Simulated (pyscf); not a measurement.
**Routes from `[OH][B]([Cl])[Cl]` + `[NH3]`**

Candidate steps break at most two bonds and form at most two. Each was searched with GFN2-xTB (tblite) first. Optimised with ωB97X-D3(BJ)/def2-SVP in PySCF. Energies: ωB97M-D3(BJ)/def2-TZVP, kcal/mol, from the separated reactants, singlet surface; ΔG‡ with ideal gas, 1 atm, RRHO with modes under 100 cm⁻¹ raised to 100, one conformer, R ln 2 for chiral ones without a mode under 150 cm⁻¹.

```tsv
products	type	ΔE‡	ΔE	ΔG‡ 298 K	ΔG‡ 900 K	ν‡ (cm⁻¹)
H₂N–B(OH)–Cl + HCl	four-centre exchange	4.3	-8.1	14.1	36.1	792i
H₂O + H₂N–B(Cl)–Cl	four-centre exchange	13.3	+2.1	23.4	45.9	1265i
```

Row 1: On the reactant side the descent ends in an adduct with a B–N contact, 18.4 kcal/mol under the separated species and 23.2 kcal/mol under the saddle at ωB97X-D3(BJ)/def2-TZVP. Row 2: On the reactant side the descent ends in an adduct with a B–N contact, 19.9 kcal/mol under the separated species and 32.8 kcal/mol under the saddle at ωB97X-D3(BJ)/def2-TZVP. On the product side the descent ends in an adduct with a B–O contact, 2.1 kcal/mol over the separated products and 8.9 kcal/mol under the saddle at ωB97X-D3(BJ)/def2-TZVP. 

Plain bond fissions and candidates not yet searched are not listed, and one of them may be faster. Each barrier is that of the saddle found; lower ones may exist.
